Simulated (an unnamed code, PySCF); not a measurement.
Process, species as SMILES: CCCCCSC + 4 C (CH4) + S (H2S) → 4 CC (C2H6) [ethane] + 2 CS (CH4S)
Structures are relaxed separately at B3LYP-D3(BJ)/def2-TZVP in the unnamed code, one conformer each, not searched for the lowest.
Geometry of the first species:
```
C
H 1 1.0932
H 1 1.0936 2 106.41
C 1 1.5239 2 108.96 3 118.23
H 4 1.0921 1 110.26 2 62.18
H 4 1.0932 5 107.00 1 -120.66
C 1 1.5278 2 109.96 3 -118.05
H 7 1.0958 1 109.47 2 -179.39
H 7 1.0958 8 106.06 1 -117.87
C 7 1.5269 8 109.22 9 -117.61
H 10 1.0947 7 109.13 8 -179.82
H 10 1.0949 11 106.10 7 -117.47
C 10 1.5258 11 109.60 12 -118.24
H 13 1.0915 10 111.50 11 58.04
H 13 1.0927 14 107.74 10 122.10
H 13 1.0927 14 107.75 15 115.76
S 4 1.8195 5 104.53 6 -114.96
C 17 1.8127 4 100.56 5 169.12
H 18 1.0891 17 106.76 4 -175.11
H 18 1.0891 19 108.67 17 120.90
H 18 1.0907 19 108.78 20 119.51
```

Quantity: bond separation energy (enthalpy at 298 K, with B3LYP-D3(BJ) rigid-rotor harmonic-oscillator terms from PySCF), in kcal/mol. Correlated levels leave the core frozen unless marked. Spin-orbit coupling is left out. Non-relativistic. CBS(X,Y): correlation extrapolated as X^-3; Hartree-Fock from the larger set. The bracket is a focal-point correction in the basis named.

From measured enthalpies of formation at 298 K: 14.2 kcal/mol (CCCCCSC -29.1, CRC Handbook; C (CH4) -17.8, ATcT 1.112; CC (C2H6) -20.0, ATcT 1.112; CS (CH4S) -5.5, G2/97 table; S (H2S) -4.9, G2/97 table). It holds spin-orbit effects, and any other conformers, which the calculations lack, and core correlation, which the frozen-core levels lack. This is an older compilation, not checked against later work.

```tsv
level	program	bond separation energy (kcal/mol)	error against measurement
BLYP-D4/def2-TZVPD	unnamed code + dftd4	13.3	-0.9
B97M-V/def2-TZVPD	unnamed code	14.4	0.2
B3LYP-D3(BJ)/def2-TZVPD	unnamed code + dftd3	12.6	-1.6
r2SCANh/def2-TZVPD	unnamed code	12.5	-1.7
r2SCAN0-D4/def2-TZVPD	unnamed code + dftd4	13.3	-0.9
r2SCAN0/def2-TZVPD	unnamed code	12.1	-2.1
HSE06-D4/def2-TZVPD	unnamed code + dftd4	12.5	-1.7
LC-wPBE/def2-TZVPD	unnamed code	10.2	-4.0
MP2/6-31G*	unnamed code	14.8	0.6
SCS-MP2/STO-3G	unnamed code	7.3	-6.9
SCS-MP2/cc-pV(D+d)Z	unnamed code	12.6	-1.6
CCSD(T)/cc-pV(D+d)Z	unnamed code	13.2	-1.0
CCSD(T)/cc-pV(T+d)Z	unnamed code	14.0	-0.2
CCSD(T) with core electrons (1s frozen past Ne)/cc-pwCVTZ	unnamed code	14.2	0.0
RI-MP2/CBS(cc-pV(T+d)Z,cc-pV(Q+d)Z)+[CCSD(T)-MP2]/cc-pV(T+d)Z	unnamed code	14.5	0.3
```
